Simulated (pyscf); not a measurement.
HO–SnH₃ (SMILES [OH][SnH3]) → SnH₂ (SMILES [SnH2]) [singlet] + H₂O (SMILES O), a 1,1-elimination (singlet surface; O–Sn, H–Sn broken, H–O formed). Single points on ωB97X-D3(BJ)/def2-SVP structures (PySCF, gas phase). Correlated levels are frozen-core, on RHF or UHF. ΔMP2 is the change of the MP2 total energy from the triple- to the quadruple-zeta basis. Energies in eV from the reactant's lowest minimum found.

Small-basis levels: PySCF, no dispersion term, spherical d functions. 

### Question
In single points B3LYP/6-31G*+LANL2DZ puts the saddle at 2.27 eV and the reaction energy at +1.22 eV. Should these be trusted to within a few kcal/mol? Compare with CCSD(T)/def2-TZVPP + ΔMP2(QZVPP).

### Answer
CCSD(T)/def2-TZVPP + ΔMP2(QZVPP) gives ΔE‡ = 2.19 eV and ΔE = +0.95 eV. B3LYP/6-31G*+LANL2DZ lies 0.08 eV over it in the barrier and 0.27 eV over it in the reaction energy, so on this step it does not hold to within 0.13 eV. CCSD(T)/def2-TZVPP + ΔMP2(QZVPP) has limits of its own. On the product side the descent ends in an adduct with a O–Sn contact (not fully relaxed), 0.69 eV under the separated species and 1.91 eV under the saddle at ωB97X-D3(BJ)/def2-TZVP. What is counted as broken (O–Sn) persists as a longer contact in the product adduct; parting that adduct is a step of its own. At ωB97X-D3(BJ) the barrier from the zero used here is 2.34 eV. This is the saddle that the search found; another between the same sides may lie lower. The CCSD(T) − MP2 part came from the unnamed code, without density fitting, on the same reference. The frozen core leaves the outer d or s,p core shells of the metals and heavy elements correlated in the MP2 and CC values, and def2-TZVPP describes them poorly, which can shift differences by a few kcal/mol. Elements past Kr carry the def2 core potentials, without spin-orbit coupling.
